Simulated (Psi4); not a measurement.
**UCCSD(T)/def2-SVP (sweep point 5) run of [OF2]+ (SMILES F[O+]F)**

Aim: the vertical ionisation energy of [OF2]+ at UCCSD(T)/def2-SVP (sweep point 5), from 2 runs. 

Program for the calculation: Psi4 1.11.

4 further runs of the same task are left out: 4 set aside as unsound or not needed.

## (1) The system as given

The species is [OF2]+ (3 atoms), meant as a doublet with charge +1. As SMILES, `F[O+]F`. Geometry: relaxed at GFN2-xTB.

Bond lengths: F1–O2 1.287 Å, O2–F3 1.287 Å. Angles: F1–O2–F3 110.7°.

## (2) The energy at UCCSD(T)/def2-SVP (sweep point 5)

Input file job.in:

```
memory 1600 MB

molecule mol {
  1 2
  F      0.928320    -0.299370     0.478940
  O      0.000600     0.484920     0.053430
  F     -0.928920    -0.185540    -0.532380
  units angstrom
  symmetry c1
}

set reference uhf
set puream true
set scf_type pk
set num_frozen_docc 3
set d_convergence 1e-06
set e_convergence 1e-06
set maxiter 150

E = energy("ccsd(t)/def2-SVP")
```

Launch:

```bash
$ psi4 -n 1 job.in job.out
```

job.out:

```text
Psi4 1.11 release

   => Loading Basis Set <=

    Name: DEF2-SVP
    Role: ORBITAL
    Keyword: BASIS

         ---------------------------------------------------------
                                   SCF
                              UHF Reference
                        1 Threads,   1525 MiB Core
         ---------------------------------------------------------

  ==> Geometry <==

    Molecular point group: c1
    Full point group: Cs

    Geometry (in Angstrom), charge = 1, multiplicity = 2:

       Center              X                  Y                   Z               Mass
    ------------   -----------------  -----------------  -----------------  -----------------
         F            1.045657850329    -0.273647863385    -0.000000000000    18.998403162730
         O            0.027784700741     0.514240589348     0.000000000000    15.994914619570
         F           -1.069050022412    -0.159295592446     0.000000000000    18.998403162730

  Running in c1 symmetry.

  Rotational constants: A =      2.79664  B =      0.39568  C =      0.34663 [cm^-1]
  Rotational constants: A =  83841.01055  B =  11862.09161  C =  10391.82352 [MHz]
  Nuclear repulsion =   79.441141796696542

  Charge       = 1
  Multiplicity = 2
  Electrons    = 25
  Nalpha       = 13
  Nbeta        = 12

  ==> Algorithm <==

  SCF Algorithm Type is PK.
  DIIS enabled.
  MOM disabled.
  Fractional occupation disabled.
  Guess Type is SAD.
  Energy threshold   = 1.00e-06
  Density threshold  = 1.00e-06
  Integral threshold = 1.00e-12

  ==> Primary Basis <==

  Basis Set: DEF2-SVP
    Blend: DEF2-SVP
    Number of shells: 18
    Number of basis functions: 42
    Number of Cartesian functions: 45
    Spherical Harmonics?: true
    Max angular momentum: 2

  ==> Integral Setup <==

  Using in-core PK algorithm.
   Calculation information:
      Number of atoms:                   3
      Number of AO shells:              18
      Number of primitives:             36
      Number of atomic orbitals:        45
      Number of basis functions:        42

      Integral cutoff                 1.00e-12
      Number of threads:                 1

  Performing in-core PK
  Using 816312 doubles for integral storage.
  We computed 14427 shell quartets total.
  Whereas there are 14706 unique shell quartets.

  ==> DiskJK: Disk-Based J/K Matrices <==

    J tasked:                  Yes
    K tasked:                  Yes
    wK tasked:                  No
    Memory [MiB]:             1144
    Schwarz Cutoff:          1E-12

  Minimum eigenvalue in the overlap matrix is 1.7152670947E-02.
  Reciprocal condition number of the overlap matrix is 5.3780228764E-03.
    Using symmetric orthogonalization.

  ==> Pre-Iterations <==

  SCF Guess: Superposition of Atomic Densities via on-the-fly atomic UHF (no occupation information).

   -------------------------
    Irrep   Nso     Nmo
   -------------------------
     A         42      42
   -------------------------
    Total      42      42
   -------------------------

  ==> Iterations <==

                        Total Energy        Delta E     RMS |[F,P]|

   @UHF iter SAD:  -272.88808094651915   -2.72888e+02   0.00000e+00
   @UHF iter   1:  -272.52223684915754    3.65844e-01   1.80446e-02 ADIIS/DIIS
   @UHF iter   2:  -272.66206969300043   -1.39833e-01   1.16075e-02 ADIIS/DIIS
   @UHF iter   3:  -272.73835586726960   -7.62862e-02   3.69283e-03 ADIIS/DIIS
   @UHF iter   4:  -272.74832280686633   -9.96694e-03   1.04610e-03 ADIIS/DIIS
   @UHF iter   5:  -272.75230508600100   -3.98228e-03   6.28449e-04 ADIIS/DIIS
   @UHF iter   6:  -272.75442770194479   -2.12262e-03   3.33111e-04 ADIIS/DIIS
   @UHF iter   7:  -272.75504960177352   -6.21900e-04   1.74999e-04 ADIIS/DIIS
   @UHF iter   8:  -272.75518999599655   -1.40394e-04   1.32378e-04 ADIIS/DIIS
   @UHF iter   9:  -272.75535803623939   -1.68040e-04   6.82736e-05 DIIS
   @UHF iter  10:  -272.75539638600031   -3.83498e-05   1.83903e-05 DIIS
   @UHF iter  11:  -272.75539843094020   -2.04494e-06   6.53877e-06 DIIS
   @UHF iter  12:  -272.75539856278385   -1.31844e-07   3.51440e-06 DIIS
   @UHF iter  13:  -272.75539860850063   -4.57168e-08   1.29614e-06 DIIS
   @UHF iter  14:  -272.75539861456548   -6.06485e-09   6.53604e-07 DIIS
  Energy and wave function converged.

  ==> Post-Iterations <==

   @Spin Contamination Metric:   3.264987138E-02
   @S^2 Expected:                7.500000000E-01
   @S^2 Observed:                7.826498714E-01
   @S   Expected:                5.000000000E-01
   @S   Observed:                5.000000000E-01

    Orbital Energies [Eh]
    ---------------------

    Alpha Occupied:

       1A    -26.822941     2A    -26.822848     3A    -21.344077
       4A     -2.286209     5A     -2.069254     6A     -1.695306
       7A     -1.372374     8A     -1.285800     9A     -1.277062
      10A     -1.152240    11A     -1.094492    12A     -1.070347
      13A     -1.049398

    Alpha Virtual:

      14A     -0.197740    15A     -0.126785    16A      0.620207
      17A      0.652781    18A      0.710375    19A      0.734821
      20A      0.979644    21A      1.055616    22A      1.059168
      23A      1.092337    24A      1.118507    25A      1.230957
      26A      1.398392    27A      1.586117    28A      2.076583
      29A      2.100860    30A      2.167835    31A      2.506286
      32A      2.523628    33A      2.978897    34A      2.984225
      35A      2.994399    36A      3.005275    37A      3.090155
      38A      3.344618    39A      3.395019    40A      3.599231
      41A      4.024489    42A      4.188753

    Beta Occupied:

       1A    -26.819601     2A    -26.819501     3A    -21.287579
       4A     -2.225846     5A     -2.061296     6A     -1.592779
       7A     -1.269385     8A     -1.256925     9A     -1.168049
      10A     -1.093219    11A     -1.075694    12A     -1.049958

    Beta Virtual:

      13A     -0.368399    14A     -0.154193    15A     -0.096841
      16A      0.649050    17A      0.734731    18A      0.758577
      19A      0.806993    20A      0.980867    21A      1.052661
      22A      1.087708    23A      1.121407    24A      1.128461
      25A      1.233183    26A      1.401498    27A      1.576411
      28A      2.125015    29A      2.153721    30A      2.258336
      31A      2.540251    32A      2.607355    33A      2.991887
      34A      2.998082    35A      3.008307    36A      3.022880
      37A      3.080161    38A      3.373817    39A      3.433948
      40A      3.604824    41A      4.046416    42A      4.199104

    Final Occupation by Irrep:
              A
    DOCC [    12 ]
    SOCC [     1 ]
    NA   [    13 ]
    NB   [    12 ]

  @UHF Final Energy:  -272.75539861456548

   => Energetics <=

    Nuclear Repulsion Energy =             79.4411417966965416
    One-Electron Energy =                -527.3308898723780658
    Two-Electron Energy =                 175.1343494611160168
    Total Energy =                       -272.7553986145654790

  UHF NO Occupations:
  HONO-2 :   11  A 1.9941272
  HONO-1 :   12  A 1.9922687
  HONO-0 :   13  A 1.0000000
  LUNO+0 :   14  A 0.0077313
  LUNO+1 :   15  A 0.0058728
  LUNO+2 :   16  A 0.0016000
  LUNO+3 :   17  A 0.0007547

Computation Completed

Properties will be evaluated at   0.000000,   0.000000,   0.000000 [a0]

Properties computed using the SCF density matrix

 Multipole Moments:

 ------------------------------------------------------------------------------------
     Multipole            Electronic (a.u.)      Nuclear  (a.u.)        Total (a.u.)
 ------------------------------------------------------------------------------------

 L = 1.  Multiply by 2.5417464519 to convert [e a0] to [Debye]
 Dipole X            :         -0.0049809            0.0222006            0.0172197
 Dipole Y            :         -0.0918014            0.4108900            0.3190885
 Dipole Z            :         -0.0000000            0.0000000           -0.0000000
 Magnitude           :                                                    0.3195528

 ------------------------------------------------------------------------------------

	total time  =          1 seconds =       0.02 minutes
 MINTS: Wrapper to libmints.

   Calculation information:
      Number of threads:                 1
      Number of atoms:                   3
      Number of AO shells:              18
      Number of SO shells:              18
      Number of primitives:             36
      Number of atomic orbitals:        45
      Number of basis functions:        42

      Number of irreps:                  1
      Integral cutoff                 1.00e-12
      Number of functions per irrep: [  42 ]

 OEINTS: Overlap, kinetic, potential, dipole, and quadrupole integrals
         stored in file 35.

      Computing two-electron integrals...done
      Computed 203612 non-zero two-electron integrals.
        Stored in file 33.

	Wfn Parameters:
	--------------------
	Wavefunction         = CCSD_T
	Number of irreps     = 1
	Number of MOs        = 42
	Number of active MOs = 39
	AO-Basis             = NONE
	Semicanonical        = false
	Reference            = UHF
	Print Level          = 1

	IRREP	# MOs	# FZDC	# DOCC	# SOCC	# VIRT	# FZVR
	-----	-----	------	------	------	------	------
	 A	   42	    3	    9	    1	    29	    0
	Transforming integrals...
	IWL integrals will be deleted.
	(OO|OO)...
	Presorting SO-basis two-electron integrals.
	Sorting File: SO Ints (nn|nn) nbuckets = 1
	Constructing frozen core operators
	Starting AA/AB first half-transformation.
	Sorting AA/AB half-transformed integrals.
	Starting BB first half-transformation.
	Sorting BB half-transformed integrals.
	First half integral transformation complete.
	Starting AA second half-transformation.
	Starting AB second half-transformation.
	Starting BB second half-transformation.
	Two-electron integral transformation complete.
	(OO|OV)...
	Starting AA second half-transformation.
	Starting AB second half-transformation.
	Starting BB second half-transformation.
	Two-electron integral transformation complete.
	(OO|VV)...
	Starting AA second half-transformation.
	Starting AB second half-transformation.
	Starting BB second half-transformation.
	Two-electron integral transformation complete.
	(OV|OO)...
	Starting AA/AB first half-transformation.
	Sorting AA/AB half-transformed integrals.
	Starting BB first half-transformation.
	Sorting BB half-transformed integrals.
	First half integral transformation complete.
	Starting AA second half-transformation.
	Starting AB second half-transformation.
	Starting BB second half-transformation.
	Two-electron integral transformation complete.
	(OV|OV)...
	Starting AA second half-transformation.
	Starting AB second half-transformation.
	Starting BB second half-transformation.
	Two-electron integral transformation complete.
	(OV|VV)...
	Starting AA second half-transformation.
	Starting AB second half-transformation.
	Starting BB second half-transformation.
	Two-electron integral transformation complete.
	(VV|OO)...
	Starting AA/AB first half-transformation.
	Sorting AA/AB half-transformed integrals.
	Starting BB first half-transformation.
	Sorting BB half-transformed integrals.
	First half integral transformation complete.
	Starting AA second half-transformation.
	Starting AB second half-transformation.
	Starting BB second half-transformation.
	Two-electron integral transformation complete.
	(VV|OV)...
	Starting AA second half-transformation.
	Starting AB second half-transformation.
	Starting BB second half-transformation.
	Two-electron integral transformation complete.
	(VV|VV)...
	Starting AA second half-transformation.
	Starting AB second half-transformation.
	Starting BB second half-transformation.
	Two-electron integral transformation complete.
	Frozen core energy     =   -242.64169198865488

	Size of irrep 0 of <AB|CD> integrals:      0.165 (MW) /      1.319 (MB)
	Total:                                     0.165 (MW) /      1.319 (MB)

	Size of irrep 0 of <ab|cd> integrals:      0.189 (MW) /      1.514 (MB)
	Total:                                     0.189 (MW) /      1.514 (MB)

	Size of irrep 0 of <Ab|Cd> integrals:      0.757 (MW) /      6.055 (MB)
	Total:                                     0.757 (MW) /      6.055 (MB)

	Size of irrep 0 of <IA|BC> integrals:      0.244 (MW) /      1.951 (MB)
	Total:                                     0.244 (MW) /      1.951 (MB)

	Size of irrep 0 of <ia|bc> integrals:      0.243 (MW) /      1.944 (MB)
	Total:                                     0.243 (MW) /      1.944 (MB)

	Size of irrep 0 of <Ia|Bc> integrals:      0.261 (MW) /      2.088 (MB)
	Total:                                     0.261 (MW) /      2.088 (MB)

	Size of irrep 0 of <iA|bC> integrals:      0.227 (MW) /      1.817 (MB)
	Total:                                     0.227 (MW) /      1.817 (MB)

	Size of irrep 0 of tIjAb amplitudes:       0.078 (MW) /      0.626 (MB)
	Total:                                     0.078 (MW) /      0.626 (MB)

	Nuclear Rep. energy          =     79.44114179669654
	SCF energy                   =   -272.75539861456548
	One-electron energy          =   -191.96404779106581
	Two-electron (AA) energy     =     20.06258733502132
	Two-electron (BB) energy     =     15.77807510607330
	Two-electron (AB) energy     =     46.56853692619724
	Two-electron energy          =     82.40919936729185
	Reference energy             =   -272.75539861573230

	total time  =          0 seconds =       0.00 minutes
            **************************
            *                        *
            *        CCENERGY        *
            *                        *
            **************************

    Nuclear Rep. energy (wfn)     =   79.441141796696542
    SCF energy          (wfn)     = -272.755398614565479
    Reference energy    (file100) = -272.755398615732304

    Input parameters:
    -----------------
    Wave function   =     CCSD_T
    Reference wfn   =     UHF
    Brueckner       =     No
    Memory (Mbytes) =     1600.0
    Maxiter         =    150
    R_Convergence   =     1.0e-07
    E_Convergence   =     1.0e-06
    Restart         =     Yes
    DIIS            =     Yes
    AO Basis        =     NONE
    ABCD            =     NEW
    Cache Level     =     2
    Cache Type      =     LRU
    Print Level     =     1
    Num. of threads =     1
    # Amps to Print =     10
    Print MP2 Amps? =     No
    Analyze T2 Amps =     No
    Print Pair Ener =     No
    Local CC        =     No
    SCS-MP2         =     False
    SCSN-MP2        =     False
    SCS-CCSD        =     False

MP2 correlation energy -0.5436979552293935
                Solving CC Amplitude Equations
                ------------------------------
  Iter             Energy              RMS        T1Diag      D1Diag    New D1Diag    D2Diag
  ----     ---------------------    ---------   ----------  ----------  ----------   --------
     0        -0.543697955229393    0.000e+00    0.000000    0.000000    0.000000    0.000000
     1        -0.537128008511806    1.283e-01    0.026430    0.000000    0.000000    0.000000
     2        -0.559530061394744    4.813e-02    0.031220    0.000000    0.000000    0.000000
     3        -0.569898068952048    4.195e-02    0.046100    0.000000    0.000000    0.000000
     4        -0.571120257960563    1.803e-02    0.054406    0.000000    0.000000    0.000000
     5        -0.570994307443412    7.311e-03    0.057800    0.000000    0.000000    0.000000
     6        -0.571137087443896    2.489e-03    0.058582    0.000000    0.000000    0.000000
     7        -0.571136833016655    9.860e-04    0.058728    0.000000    0.000000    0.000000
     8        -0.571132662353996    3.909e-04    0.058750    0.000000    0.000000    0.000000
     9        -0.571141176592041    1.539e-04    0.058770    0.000000    0.000000    0.000000
    10        -0.571135649362688    5.308e-05    0.058768    0.000000    0.000000    0.000000
    11        -0.571136149712620    2.550e-05    0.058766    0.000000    0.000000    0.000000
    12        -0.571136190143384    1.169e-05    0.058767    0.000000    0.000000    0.000000
    13        -0.571136724386142    5.449e-06    0.058767    0.000000    0.000000    0.000000
    14        -0.571137011067694    2.104e-06    0.058768    0.000000    0.000000    0.000000
    15        -0.571137035459142    8.737e-07    0.058768    0.000000    0.000000    0.000000
    16        -0.571137035660890    4.482e-07    0.058768    0.000000    0.000000    0.000000
    17        -0.571137024897058    1.995e-07    0.058768    0.000000    0.000000    0.000000
    18        -0.571137022026093    1.014e-07    0.058768    0.000000    0.000000    0.000000
    19        -0.571137025599448    4.715e-08    0.058768    0.000000    0.000000    0.000000

    Iterations converged.

    Largest TIA Amplitudes:
              8   0        -0.0846123853
              7   1        -0.0524133833
              5   1        -0.0267771530
              4   0        -0.0255723518
              3   3        -0.0180147772
              0   0         0.0171012074
              1   1         0.0125521677
              5  18        -0.0112121683
              8  12        -0.0105148620
              8   6         0.0097304260

    Largest Tia Amplitudes:
              5   0        -0.2155051530
              8   1        -0.0364764711
              5   6         0.0316887950
              2   1         0.0301907154
              6   2        -0.0277610849
              3   2         0.0265370520
              4   1         0.0106622923
              5  11        -0.0105371810
              3  18        -0.0091524411
              3   4        -0.0087687456

    Largest TIJAB Amplitudes:
      5   4   1   0        -0.0209490297
      8   7   1   0        -0.0191266009
      9   5   3   1         0.0151976306
      9   4   3   0         0.0110859945
      8   7   6   1        -0.0110291176
      5   3   3   1         0.0105658465
      9   7   7   6        -0.0101422353
      7   6   9   6         0.0100658854
      9   8   7   1         0.0100055188
      8   5  15   1        -0.0098644186

    Largest Tijab Amplitudes:
      8   7   2   0         0.0400477457
      5   3   2   0        -0.0397977263
      7   3   1   0        -0.0342404331
      7   6   1   0        -0.0319633495
      8   5   1   0         0.0318406759
      5   4   1   0        -0.0309738702
      4   3   2   1         0.0194246367
      8   6   2   1        -0.0179720693
      7   6   7   0         0.0178545031
      7   4   2   0        -0.0136934139

    Largest TIjAb Amplitudes:
      5   3   1   2        -0.0628900498
      5   5   1   0         0.0557216191
      8   8   1   2        -0.0513030539
      8   7   1   0         0.0487591181
      4   5   0   0         0.0440013962
      5   7   0   0         0.0423976000
      7   7   0   0         0.0419774145
      7   6   0   1        -0.0393520436
      8   5   0   0         0.0389411637
      4   4   0   1        -0.0375236078

    SCF energy       (wfn)                    = -272.755398614565479
    Reference energy (file100)                = -272.755398615732304

    Opposite-spin MP2 correlation energy      =   -0.395153686499015
    Same-spin MP2 correlation energy          =   -0.148544268730379
    Singles MP2 correlation energy            =   -0.000000000000000
    MP2 correlation energy                    =   -0.543697955229393
      * MP2 total energy                      = -273.299096570961694

    Opposite-spin CCSD correlation energy     =   -0.437562420949717
    Same-spin CCSD correlation energy         =   -0.133574604649731
    Singles CCSD correlation energy           =    0.000000000000000
    CCSD correlation energy                   =   -0.571137025599448
      * CCSD total energy                     = -273.326535641331759

            **************************
            *                        *
            *        CCTRIPLES       *
            *                        *
            **************************

    Wave function   =    CCSD_T
    Reference wfn   =      UHF

    Nuclear Rep. energy (wfn)                =   79.441141796696542
    SCF energy          (wfn)                = -272.755398614565479
    Reference energy    (file100)            = -272.755398615732304
    CCSD energy         (file100)            =   -0.571137025599448
    Total CCSD energy   (file100)            = -273.326535641331759

    Number of ijk index combinations:
    Spin Case AAA:                                 120
    Spin Case BBB:                                  84
    Spin Case AAB:                                 405
    Spin Case ABB:                                 360
    AAA (T) energy                             =   -0.000230065099869
    BBB (T) energy                             =   -0.000620224419553
    AAB (T) energy                             =   -0.007987924928366
    ABB (T) energy                             =   -0.008802945238767
    (T) energy                                   =   -0.017641159686556
      * CCSD(T) total energy                     = -273.344176801018307

    Psi4 run time: 0:00:04.38
```

Wall time 5.4 s (1 thread of Intel Xeon 6975P-C (Granite Rapids), shared host); peak memory 0.21 GiB.

(Part 1 of 2 ends here.)
